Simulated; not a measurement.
Relaxed structures of C₂H₄OS, singlet (PBE0-D4/def2-TZVP; forces vanish, vibrations not checked; lower isomers may exist, and structures with a doubtful reference or unclear bonds are left out; Å). Program: an electronic-structure code. Basis: def2-TZVPP. Cores are frozen in the correlated methods.

(1) Rank them by CCSD(T) energy, lowest first, and give each one's height above the lowest. Links in brackets join atoms within 1.22 times the sum of their covalent radii (1.1 for two metals). (Judge from chemistry; the value comes from the calculation.)
A.
a complex of C₂H₂O (C#CO) + H₂S
```
8
angstrom
C 0.0658 -0.6845 -0.2426
C -0.5139 -1.7161 -0.0533
O -1.1889 -2.8016 0.1967
S 1.1279 3.0048 -0.0943
H -0.1996 3.0902 -0.2707
H 0.9887 2.6854 1.2016
H 0.5794 0.2348 -0.4081
H -0.8176 -3.5432 -0.2952
```
B.
a complex of C₂H₂S (C#CS) + H₂O
```
8
angstrom
C 0.0628 -1.7568 0.7253
C -0.0390 -1.2716 -0.3735
O 0.2280 1.8397 0.1862
S -0.1869 -0.6731 -1.9372
H 0.3776 1.0170 0.6653
H -0.5717 2.2087 0.5686
H -0.0591 0.6234 -1.5677
H 0.1541 -2.1953 1.6909
```
C.
C₂H₄OS (CC(=O)S)
```
8
angstrom
C 0.1241 0.9945 -0.1250
C -0.1028 -0.4797 -0.2996
O -0.3032 -1.0174 -1.3497
S -0.0431 -1.3763 1.2513
H 1.1000 1.1714 0.3326
H -0.6337 1.4136 0.5408
H 0.0754 1.4813 -1.0972
H -0.2778 -2.5678 0.6797
```
D.
C₂H₄OS (CC(O)=S)
```
8
angstrom
C 0.1295 0.9667 -0.0466
C -0.0929 -0.4968 -0.1962
O -0.0386 -1.1146 0.9818
S -0.3700 -1.2863 -1.5917
H 1.1036 1.1400 0.4195
H -0.6257 1.3819 0.6266
H 0.0842 1.4663 -1.0090
H -0.1900 -2.0572 0.8156
```

The T1 diagnostic stays at or below 0.017.

## Answers

(1) Computed: C (0.00 kcal/mol), D (2.22 kcal/mol), B (46.31 kcal/mol), A (62.19 kcal/mol). Heights count from the lowest.

For scale, one of the runs: CCSD(T)/def2-TZVPP, 191 basis functions, launched by `dft run in.yaml --threads 2 --pin off --events-out ev --progress --plain --max-ram 4352MiB`. The run took 75 s on 2 CPU threads of an Arm Neoverse V1 (shared host), with 2.1 GiB of host memory at its peak.
